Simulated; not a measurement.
# What a trial cell of HfCu2 relaxes into

These are results of DFT PBE, scalar-relativistic, plane waves, PAW, not measurements. Cutoff 420 eV, Γ-centred k mesh, Gaussian smearing, no spin polarisation in the final step.

The start puts HfCu2 on the rutile structure type (P4_2/mnm, No. 136), with Hf in place of Ti, Cu in place of O, at a guessed volume.

```
CELL_PARAMETERS angstrom
5.30073 0.00000 0.00000
0.00000 5.30073 0.00000
0.00000 0.00000 3.41421
ATOMIC_POSITIONS crystal
Hf 0.00000 0.00000 0.00000
Hf 0.50000 0.50000 0.50000
Cu 0.30600 0.30600 0.00000
Cu 0.19400 0.80600 0.50000
Cu 0.69400 0.69400 0.00000
Cu 0.80600 0.19400 0.50000
```

Cell and atoms relax at zero pressure; the relaxation can't lower the symmetry of the start. After a coarse first stage the cell is made exact in the group found at 0.06 Å.

Formation energies are uncorrected and refer to the elements' standard structures at the same level.

Task: Describe the relaxed structure.

Result: It keeps P4_2/mnm (No. 136), but not the shape of the type it started on. Conventional cell: a = 5.140 Å, c = 4.764 Å. Around Hf lie 2 Cu at 2.48 Å and 4 Cu at 2.65 Å; Cu has 1 Cu at 2.32 Å, 1 Hf at 2.48 Å and 2 Hf at 2.65 Å.

```
Hf Cu
1.0
     5.13977    0.00000    0.00000
     0.00000    5.13977    0.00000
     0.00000    0.00000    4.76417
Hf Cu
2 4
Direct
  0.00000 0.00000 0.00000
  0.50000 0.50000 0.50000
  0.34064 0.34064 0.00000
  0.15936 0.84064 0.50000
  0.65936 0.65936 0.00000
  0.84064 0.15936 0.50000
```

Task: What are its volume, energy, density and gap?

Result: The volume per atom is 20.98 Å³. The density is 8.06 g/cm³ and the energy over the elements is 0.92 eV/atom. The gap on the 8×8×8 mesh is 0 eV (a metal).

The final run used a 8×8×8 mesh on its 6-atom cell and 0.10 eV smearing. The k mesh leaves about 4 meV/atom of noise in metals. Spin–orbit coupling is left out. A structure relaxed within its symmetry needn't be a true minimum.

Cost: 3 runs of about 8 core-minutes in all, on Arm Neoverse V1 (shared hosts).